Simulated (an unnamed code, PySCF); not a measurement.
Gas-phase reaction (SMILES): O=CO + C (CH4) → C=O (CH2O) + CO (CH4O) [methanol]; bond separation energy.

Geometries: B3LYP-D3(BJ)/def2-TZVP minima from the unnamed code, one conformer each, not searched for the lowest. Cores are frozen in the correlated levels unless marked. No spin-orbit coupling. No relativistic terms. CBS marks a two-point X^-3 extrapolation of the correlation energy; Hartree-Fock from the larger set. Thermal terms are rigid-rotor harmonic-oscillator values from B3LYP-D3(BJ) frequencies (PySCF) at 298.15 K and 1 atm. 1 Eh = 627.5095 kcal/mol.

| species | E, CCSD(T)/CBS(cc-pVTZ,cc-pVQZ) (unnamed code) (Eh) | E, wB97M-V/def2-TZVPD (unnamed code) (Eh) | H - E (Eh) | G - E (Eh) |
|---|---|---|---|---|
| O=CO | -189.59439 | -189.78999 | 0.03775 | 0.00957 |
| C (CH4) | -40.45816 | -40.49098 | 0.04840 | 0.02728 |
| C=O (CH2O) | -114.38801 | -114.50869 | 0.03033 | 0.00552 |
| CO (CH4O) | -115.60979 | -115.71687 | 0.05533 | 0.02827 |

Problem. Work out ΔE and ΔH, ΔG, ΔS and the equilibrium constant at 298.15 K at the first level, then ΔH at the second.

Solution. 
1. ΔE = [(-114.38801) + (-115.60979)] - [(-189.59439) + (-40.45816)] = 0.05475 Eh = 34.4 kcal/mol at CCSD(T)/CBS(cc-pVTZ,cc-pVQZ).
2. The terms H - E add up to -0.00049 Eh, so ΔH = (0.05475 + (-0.00049))×627.5095 = 34.0 kcal/mol.
3. The terms G - E add up to -0.00306 Eh, so ΔG = 32.4 kcal/mol, and ΔS = (-0.00049 - (-0.00306))×627509.5/298.15 = 5.4 cal/(mol K).
4. log10 K = -ΔG/(RT ln 10) = -23.8, with RT ln 10 = 1.3642 kcal/mol.
5. At wB97M-V/def2-TZVPD the same steps give ΔE = 34.8 and ΔH = 34.5 kcal/mol, a shift of +0.5 from the first level.
6. Tabulated enthalpies of formation (O=CO -90.5 kcal/mol, G2/97 table; C (CH4) -17.8 kcal/mol, ATcT 1.112; C=O (CH2O) -26.1 kcal/mol, ATcT 1.112; CO (CH4O) -48.0 kcal/mol, ATcT 1.112) give ΔH = 34.2, so the errors are -0.2 and +0.3 kcal/mol; the tables hold anharmonic motion, scalar relativity, and any other conformers, which both levels lack, and core correlation, which the frozen-core level lacks. G2/97 and CRC values are older and not checked against later work.
